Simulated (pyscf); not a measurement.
H₃C–N(CH₃)–Ge(OH)(OH)–OH (SMILES C[N](C)[Ge]([OH])([OH])[OH]) + NH₃ (SMILES N) -> H₃C–NH–CH₃ (SMILES CNC) + H₂N–Ge(OH)(OH)–OH (SMILES [NH2][Ge]([OH])([OH])[OH]), a four-centre exchange (singlet surface; Ge–N, H–N broken, H–N, Ge–N formed). Structures and frequencies: ωB97X-D3(BJ)/def2-SVP in PySCF. Energies in kcal/mol from the separated reactants.

Small-basis levels: PySCF, no dispersion term, spherical d functions. AM1 to PM7: differences of heats of formation from MOPAC, which are fitted to 298 K values and so differ in kind from electronic energies by zero-point and thermal terms. Cost: rough CPU time at the saddle relative to B3LYP/6-31G*+LANL2DZ, from one job on a shared machine.

```
level                    barrier  reaction energy        cost
-----------------------  -------  ---------------  ----------
HF/STO-3G                    [?]             -1.9        0.04
HF/3-21G                     9.0             +0.9        0.09
HF/6-31G*+LANL2DZ           29.6             -2.6         0.1
MP2/6-31G*+LANL2DZ           9.8             +0.6         0.1
PBE/6-31G*+LANL2DZ           2.5             -1.6           2
B3LYP/3-21G                 -7.0             +0.3         0.9
B3LYP/LANL2DZ                1.0             -2.6         0.8
B3LYP/6-31G*+LANL2DZ        11.4             -2.2           1
B3LYP/6-311+G**+LANL2DZ     15.4             -0.8           2
B3LYP/def2-SVP               [?]             -1.7           1
PM6                         25.9             +2.6           –
PM7                          9.4             +0.9           –
ωB97M-D3(BJ)/def2-TZVP       [?]             -0.7           –
```

Question: Complete the blanks.

Answer: 
- HF/STO-3G, barrier: 20.3
- B3LYP/def2-SVP, barrier: 11.9
- ωB97M-D3(BJ)/def2-TZVP, barrier: 13.4

Against the last row the barrier runs from -20.4 (B3LYP/3-21G) to +16.2 kcal/mol (HF/6-31G*+LANL2DZ). At B3LYP/3-21G this geometry lies under both the separated reactants and the separated products, so the entry may be no barrier of that level: it is a single point on another level's saddle. ωB97M-D3(BJ)/def2-TZVP has limits of its own. On the reactant side the descent ends in a bound adduct, 10.7 kcal/mol under the separated species and 23.4 kcal/mol under the saddle at ωB97X-D3(BJ)/def2-TZVP. On the product side the descent ends in an adduct with a Ge–N contact (not fully relaxed), 12.2 kcal/mol under the separated species and 24.4 kcal/mol under the saddle at ωB97X-D3(BJ)/def2-TZVP. What is counted as broken (Ge–N) persists as a longer contact in the product adduct; parting that adduct is a step of its own. H₃C–NH–CH₃ lies 7.8 kcal/mol over its isomer H₃C–CH₂–NH₂ (electronic energy, ωB97M-D3(BJ)/def2-TZVP). One saddle was located; it need not be the lowest between these sides. In the def2 sets elements up to Kr have no core potential.
